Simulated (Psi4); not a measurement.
# B3LYP/def2-SVPD run of B2PH5 (SMILES BPB), part 2 of 2

Psi4 1.11. Earlier steps stand in the parts before.

### 3 The triplet: the energy at UB3LYP/def2-SVPD

File b2h5p.dat:

```
memory 1600 mb

molecule geom {
  0 3
  B     -1.222880     0.755110    -0.773190
  P     -0.053230     0.244130     0.489240
  B      1.289880    -0.938350     0.346080
  H     -2.093210     1.493130    -0.523530
  H     -1.084030     0.331020    -1.855290
  H     -0.275110     0.748970     1.749410
  H      1.940270    -1.226150     1.273170
  H      1.498310    -1.407840    -0.705890
  units angstrom
  symmetry c1
  no_reorient
  no_com
}

set reference uks
set puream true
set e_convergence 1e-09
set d_convergence 1e-08
set scf_type pk
set dft_radial_points 99
set dft_spherical_points 590
set maxiter 200

result, w = energy("b3lyp/def2-SVPD", return_wfn=True)
```

Started as:

```
$ psi4 b2h5p.dat b2h5p.out -n 1
```

b2h5p.out:

```text
Psi4 1.11 release

   => Loading Basis Set <=

    Name: DEF2-SVPD
    Role: ORBITAL
    Keyword: BASIS

         ---------------------------------------------------------
                                   SCF
                              UKS Reference
                        1 Threads,   1525 MiB Core
         ---------------------------------------------------------

  ==> Geometry <==

    Molecular point group: c1
    Full point group: C1

    Geometry (in Angstrom), charge = 0, multiplicity = 3:

       Center              X                  Y                   Z               Mass
    ------------   -----------------  -----------------  -----------------  -----------------
         B           -1.222880000000     0.755110000000    -0.773190000000    11.009305360000
         P           -0.053230000000     0.244130000000     0.489240000000    30.973761998420
         B            1.289880000000    -0.938350000000     0.346080000000    11.009305360000
         H           -2.093210000000     1.493130000000    -0.523530000000     1.007825032230
         H           -1.084030000000     0.331020000000    -1.855290000000     1.007825032230
         H           -0.275110000000     0.748970000000     1.749410000000     1.007825032230
         H            1.940270000000    -1.226150000000     1.273170000000     1.007825032230
         H            1.498310000000    -1.407840000000    -0.705890000000     1.007825032230

  Running in c1 symmetry.

  Rotational constants: A =      0.90660  B =      0.22016  C =      0.17726 [cm^-1]
  Rotational constants: A =  27179.07703  B =   6600.13590  C =   5314.08393 [MHz]
  Nuclear repulsion =   81.814146512051963

  Charge       = 0
  Multiplicity = 3
  Electrons    = 30
  Nalpha       = 16
  Nbeta        = 14

  ==> Algorithm <==

  SCF Algorithm Type is PK.
  DIIS enabled.
  MOM disabled.
  Fractional occupation disabled.
  Guess Type is SAD.
  Energy threshold   = 1.00e-09
  Density threshold  = 1.00e-08
  Integral threshold = 1.00e-12

  ==> Primary Basis <==

  Basis Set: DEF2-SVPD
    Blend: DEF2-SVPD
    Number of shells: 46
    Number of basis functions: 104
    Number of Cartesian functions: 110
    Spherical Harmonics?: true
    Max angular momentum: 2

  ==> DFT Potential <==

   => LibXC <=

    Version 7.1.2

   => Composite Functional: B3LYP <=

    B3LYP Hyb-GGA Exchange-Correlation Functional

    Deriv               =              1
    GGA                 =           TRUE
    Meta                =          FALSE

    Exchange Hybrid     =           TRUE
    MP2 Hybrid          =          FALSE

   => Exchange Functionals <=

    0.0800   Slater exchange
    0.7200         Becke 88

   => Exact (HF) Exchange <=

    0.2000               HF

   => Correlation Functionals <=

    0.1900   Vosko, Wilk & Nusair (VWN5_RPA)
    0.8100   Lee, Yang & Parr

   => LibXC Density Thresholds  <==

    XC_HYB_GGA_XC_B3LYP:  1.00E-15

   => Molecular Quadrature <=

    Radial Scheme          =       TREUTLER
    Pruning Scheme         =           NONE
    Nuclear Scheme         =       TREUTLER

    Blocking Scheme        =         OCTREE
    BS radius alpha        =              1
    Pruning alpha          =              1
    Radial Points          =             99
    Spherical Points       =            590
    Total Points           =         447245
    Total Blocks           =           3184
    Max Points             =            256
    Max Functions          =            104
    Weights Tolerance      =       1.00E-15

  ==> Integral Setup <==

  Using in-core PK algorithm.
   Calculation information:
      Number of atoms:                   8
      Number of AO shells:              46
      Number of primitives:             78
      Number of atomic orbitals:       110
      Number of basis functions:       104

      Integral cutoff                 1.00e-12
      Number of threads:                 1

  Performing in-core PK
  Using 29817060 doubles for integral storage.
  We computed 569153 shell quartets total.
  Whereas there are 584821 unique shell quartets.

  ==> DiskJK: Disk-Based J/K Matrices <==

    J tasked:                  Yes
    K tasked:                  Yes
    wK tasked:                  No
    Memory [MiB]:              892
    Schwarz Cutoff:          1E-12

  Cached 20.0% of DFT collocation blocks in 0.236 [GiB].

  Minimum eigenvalue in the overlap matrix is 3.8929942335E-04.
  Reciprocal condition number of the overlap matrix is 4.7690621589E-05.
    Using symmetric orthogonalization.

  ==> Pre-Iterations <==

  SCF Guess: Superposition of Atomic Densities via on-the-fly atomic UHF (no occupation information).

   -------------------------
    Irrep   Nso     Nmo
   -------------------------
     A        104     104
   -------------------------
    Total     104     104
   -------------------------

  ==> Iterations <==

                        Total Energy        Delta E     RMS |[F,P]|

   @UKS iter SAD:  -393.36664292660788   -3.93367e+02   0.00000e+00
   @UKS iter   1:  -393.60528255512099   -2.38640e-01   4.64842e-03 ADIIS/DIIS
   @UKS iter   2:  -393.64713494847507   -4.18524e-02   4.13414e-03 ADIIS/DIIS
   @UKS iter   3:  -393.79305122886524   -1.45916e-01   3.95661e-04 ADIIS/DIIS
   @UKS iter   4:  -393.79431765777605   -1.26643e-03   1.02517e-04 ADIIS/DIIS
   @UKS iter   5:  -393.79441575120330   -9.80934e-05   1.44206e-05 DIIS
   @UKS iter   6:  -393.79441801172800   -2.26052e-06   3.71379e-06 DIIS
   @UKS iter   7:  -393.79441816905592   -1.57328e-07   2.31079e-06 DIIS
   @UKS iter   8:  -393.79441821077830   -4.17224e-08   1.01689e-06 DIIS
   @UKS iter   9:  -393.79441822029156   -9.51326e-09   3.24182e-07 DIIS
   @UKS iter  10:  -393.79441822135749   -1.06593e-09   6.08328e-08 DIIS
   @UKS iter  11:  -393.79441822141956   -6.20730e-11   1.13791e-08 DIIS
   @UKS iter  12:  -393.79441822142292   -3.35376e-12   5.18104e-09 DIIS
  Energy and wave function converged.

  ==> Post-Iterations <==

   Electrons on quadrature grid:
      Nalpha   =   15.9999999092 ; deviation = -9.085e-08
      Nbeta    =   14.0000000396 ; deviation = 3.959e-08
      Ntotal   =   29.9999999487 ; deviation = -5.126e-08

   @Spin Contamination Metric:   5.051283124E-03
   @S^2 Expected:                2.000000000E+00
   @S^2 Observed:                2.005051283E+00
   @S   Expected:                1.000000000E+00
   @S   Observed:                1.000000000E+00

    Orbital Energies [Eh]
    ---------------------

    Alpha Occupied:

       1A    -77.140515     2A     -6.749269     3A     -6.749186
       4A     -6.635093     5A     -4.808145     6A     -4.798767
       7A     -4.795001     8A     -0.727352     9A     -0.536624
      10A     -0.506408    11A     -0.415187    12A     -0.369595
      13A     -0.350186    14A     -0.344176    15A     -0.343161
      16A     -0.165825

    Alpha Virtual:

      17A     -0.049850    18A     -0.001073    19A      0.008096
      20A      0.031204    21A      0.054397    22A      0.063545
      23A      0.072933    24A      0.082927    25A      0.107983
      26A      0.109121    27A      0.122287    28A      0.135597
      29A      0.136386    30A      0.145807    31A      0.157903
      32A      0.160890    33A      0.169533    34A      0.192174
      35A      0.232220    36A      0.239157    37A      0.258647
      38A      0.263618    39A      0.275771    40A      0.289244
      41A      0.290879    42A      0.301523    43A      0.312072
      44A      0.323240    45A      0.329611    46A      0.341536
      47A      0.346683    48A      0.354760    49A      0.359937
      50A      0.369804    51A      0.371311    52A      0.386950
      53A      0.396410    54A      0.401607    55A      0.406660
      56A      0.438638    57A      0.469728    58A      0.485046
      59A      0.508988    60A      0.567585    61A      0.598874
      62A      0.611828    63A      0.644403    64A      0.655442
      65A      0.688971    66A      0.708868    67A      0.726028
      68A      0.745287    69A      0.767782    70A      0.795634
      71A      0.808304    72A      0.875474    73A      0.953930
      74A      0.973673    75A      0.983715    76A      0.997959
      77A      1.062585    78A      1.092618    79A      1.138456
      80A      1.143210    81A      1.152004    82A      1.206923
      83A      1.274795    84A      1.440300    85A      1.492837
      86A      1.521475    87A      1.546588    88A      1.547241
      89A      1.568913    90A      1.643688    91A      1.719954
      92A      1.853968    93A      1.882519    94A      1.987932
      95A      1.997265    96A      2.007037    97A      2.009077
      98A      2.138239    99A      2.268616   100A      2.307637
     101A      2.643963   102A      2.663142   103A      2.681083
     104A      2.721396

    Beta Occupied:

       1A    -77.137159     2A     -6.744112     3A     -6.744038
       4A     -6.631522     5A     -4.796713     6A     -4.796355
       7A     -4.793182     8A     -0.695260     9A     -0.513898
      10A     -0.495039    11A     -0.406328    12A     -0.362399
      13A     -0.346304    14A     -0.337388

    Beta Virtual:

      15A     -0.219236    16A     -0.065364    17A      0.001427
      18A      0.005081    19A      0.020030    20A      0.033621
      21A      0.062430    22A      0.074206    23A      0.076408
      24A      0.097367    25A      0.108448    26A      0.110929
      27A      0.129205    28A      0.145731    29A      0.146172
      30A      0.153770    31A      0.168510    32A      0.169814
      33A      0.171627    34A      0.203195    35A      0.237837
      36A      0.242486    37A      0.260726    38A      0.272058
      39A      0.280963    40A      0.302140    41A      0.314308
      42A      0.319186    43A      0.325659    44A      0.331732
      45A      0.336751    46A      0.349519    47A      0.350300
      48A      0.360017    49A      0.366522    50A      0.373576
      51A      0.377503    52A      0.396584    53A      0.401668
      54A      0.406663    55A      0.412770    56A      0.443727
      57A      0.489867    58A      0.490158    59A      0.512291
      60A      0.574528    61A      0.603510    62A      0.615325
      63A      0.651525    64A      0.659630    65A      0.703020
      66A      0.731241    67A      0.738577    68A      0.777337
      69A      0.799022    70A      0.808284    71A      0.817208
      72A      0.896965    73A      0.966583    74A      0.980499
      75A      0.987242    76A      1.002698    77A      1.069014
      78A      1.105008    79A      1.159121    80A      1.172444
      81A      1.173650    82A      1.234591    83A      1.309200
      84A      1.465190    85A      1.496792    86A      1.536191
      87A      1.547963    88A      1.562669    89A      1.579705
      90A      1.647985    91A      1.719153    92A      1.860705
      93A      1.889273    94A      1.988896    95A      2.006294
      96A      2.009517    97A      2.018159    98A      2.139749
      99A      2.269313   100A      2.309893   101A      2.646602
     102A      2.666101   103A      2.683772   104A      2.724644

    Final Occupation by Irrep:
              A
    DOCC [    14 ]
    SOCC [     2 ]
    NA   [    16 ]
    NB   [    14 ]

  @UKS Final Energy:  -393.79441822142292

   => Energetics <=

    Nuclear Repulsion Energy =             81.8141465120519626
    One-Electron Energy =                -701.8304000369961386
    Two-Electron Energy =                 253.0331145783308955
    DFT Exchange-Correlation Energy =     -26.8112792748096318
    Empirical Dispersion Energy =           0.0000000000000000
    VV10 Nonlocal Energy =                  0.0000000000000000
    Total Energy =                       -393.7944182214229158

  UHF NO Occupations:
  HONO-2 :   14  A 1.9989065
  HONO-1 :   15  A 1.0000000
  HONO-0 :   16  A 1.0000000
  LUNO+0 :   17  A 0.0010935
  LUNO+1 :   18  A 0.0005505
  LUNO+2 :   19  A 0.0005225
  LUNO+3 :   20  A 0.0001262

Computation Completed

Properties will be evaluated at   0.000000,   0.000000,   0.000000 [a0]

Properties computed using the SCF density matrix

 Multipole Moments:

 ------------------------------------------------------------------------------------
     Multipole            Electronic (a.u.)      Nuclear  (a.u.)        Total (a.u.)
 ------------------------------------------------------------------------------------

 L = 1.  Multiply by 2.5417464519 to convert [e a0] to [Debye]
 Dipole X            :          0.8047086           -0.9018151           -0.0971065
 Dipole Y            :         -4.7489463            5.0736879            0.3247415
 Dipole Z            :         -9.0058948            9.7149308            0.7090360
 Magnitude           :                                                    0.7858873

 ------------------------------------------------------------------------------------

	total time  =         24 seconds =       0.40 minutes

    Psi4 run time: 0:00:23.38
```

It took 24 s on 1 thread of Intel Xeon 6975P-C (Granite Rapids), shared host; peak memory 0.7 GiB.

### 4 What came out

The summary covers parts 1 to 2.

Level: B3LYP/def2-SVPD.

| quantity | value |
| --- | --- |
| singlet: total energy | -393.90932 Eh |
| singlet: dipole moment | 0.81 D |
| singlet: HOMO energy | -7.43 eV |
| singlet: LUMO energy | -2.64 eV |
| singlet: HOMO–LUMO gap | 4.80 eV |
| singlet: largest force on an atom | 0.847 eV/Å |
| triplet: total energy | -393.79442 Eh |
| triplet: dipole moment | 2.00 D |
| triplet: HOMO energy (highest over α and β) | -4.51 eV |
| triplet: ⟨S²⟩ | 2.005 |
| vertical energy of the triplet above the singlet | 3.127 eV |

What this shows: At this shape the triplet lies 3.13 eV (302 kJ/mol) above the singlet. The largest force (singlet) is 0.85 eV/Å: the shape isn't a stationary point for this species at this level.
